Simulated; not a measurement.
Stretching the N1–H2 bond and 2 like it together in NH3 (SMILES N) (multiplicity 1 held, fragments rigid). Energies count from the point at 1.014 Å.
Geometry at that point (charge 0, multiplicity 1):
```xyz
4

N      0.000    -0.001     0.112
H     -0.586    -0.737    -0.265
H     -0.349     0.878    -0.252
H      0.932    -0.134    -0.265
```

R- and RO- levels are restricted; in cc, def2 and unpolarised 6-31G sets they are followed outwards from rest. U- levels take the lowest unrestricted solution at each point, which mixes spins at long bonds. Active spaces are followed from a long bond inwards. Full CI gives the lowest state of the spin. Levels need not reach the same state.

Frozen-core correlation.

The values were computed with Gaussian orbitals. Each number belongs to the level named beside it.

Energies in eV.

```csv
R (Å),R-HF/6-31G,U-MP2/6-31G,"CASSCF(6,6)/6-31G","SC-NEVPT2 on CASSCF(6,6)/6-31G","FIC-MRCISD on CASSCF(6,6)/6-31G",FCI/6-31G
0.811,4.20,4.71,4.63,4.78,4.77,4.78
0.912,0.74,0.99,1.02,1.03,1.03,1.03
1.014,0.00,0.00,0.00,0.00,0.00,0.00
1.115,0.71,0.46,0.39,0.40,0.40,0.40
1.216,2.15,1.62,1.46,1.49,1.49,1.48
1.368,4.82,3.83,3.45,3.52,3.51,3.50
1.520,7.56,7.48,5.30,5.42,5.41,5.40
1.774,11.76,9.38,7.53,7.77,7.76,7.75
2.027,15.38,9.87,8.80,9.17,9.15,9.15
2.331,19.07,10.03,9.43,9.91,9.89,9.90
2.737,22.80,10.07,9.65,10.19,10.17,10.19
3.243,26.09,10.08,9.70,10.26,10.25,10.27
```

Doubts at one or more of the structures used: a restricted determinant that unrestricted orbitals would lower (R-HF/6-31G); a spin-contaminated determinant (U-MP2/6-31G).
